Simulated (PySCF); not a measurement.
## Choosing a basis for TDDFT

1,3,5-trioxane, C3H6O3.
SMILES: `C1OCOCO1`

TDDFT with PBE0 (PySCF), vertical singlets, core orbitals frozen in the response, spherical d and f functions. Geometry: PBE0-D3(BJ)/def2-SVP, one conformer, isolated molecule.

| basis | functions | diffuse | S1 (eV) | S2 (eV) | S3 (eV) | S4 (eV) | S5 (eV) | LUMO (eV) | α (au) |
| --- | --- | --- | --- | --- | --- | --- | --- | --- | --- |
| 6-31+G* | 120 | yes | 7.57 | 7.93 | 7.93 | 8.05 | 8.17 | 0.48 | 44.9 |
| def2-SVPD | 177 | yes | 7.82 | 8.23 | 8.24 | 8.47 | 8.54 | 0.75 | 47.5 |
| aug-cc-pVDZ | 192 | yes | 7.11 | 7.54 | 7.54 | 7.63 | 7.74 | -0.01 | 48.6 |
| def2-TZVPD | 285 | yes | 7.43 | 7.83 | 7.83 | 8.02 | 8.08 | 0.36 | 48.5 |

Task: Compare the sets with the largest diffuse one.

Result: Against def2-TZVPD the other sets differ by up to 0.40 eV in S1, 0.40 eV in S2, 0.40 eV in S3, 0.45 eV in S4, 0.46 eV in S5. Against def2-TZVPD the polarisability deviates by -7% in 6-31+G*, -2% in def2-SVPD, 0% in aug-cc-pVDZ. A single + in a Pople set puts diffuse functions on heavy atoms only.

Wall-clock times with 12 atoms in the input: TDDFT PBE0/6-31+G*, 15 s; TDDFT PBE0/aug-cc-pVDZ, 31 s; TDDFT PBE0/def2-TZVPD, 53 s; TDDFT PBE0/def2-SVPD, 2.5 min. They ran on one thread (processor not recorded). This isn't a like-for-like benchmark.
